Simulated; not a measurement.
CsCl-type TlCl: elastic constant C12 by level of theory

No measured value is used here.

```json
[
 {"level (code)": "LDA", "value (GPa)": "(withheld)", "cell (Å³/atom)": "25.21"},
 {"level (code)": "PBE", "value (GPa)": "13.2", "cell (Å³/atom)": "29.66"},
 {"level (code)": "PBEsol", "value (GPa)": "21.2", "cell (Å³/atom)": "26.78"},
 {"level (code)": "PBE0", "value (GPa)": "14.0", "cell (Å³/atom)": "29.13"}
]
```

### Question
Complete the blanks.

### Answer

- LDA, value (GPa): 28.9

Density-functional levels without +SOC have no spin–orbit coupling. Each level is taken at its own relaxed cell. The program's density-functional and Hartree–Fock values are scalar-relativistic unless marked +SOC, with PAW data made under PBE.
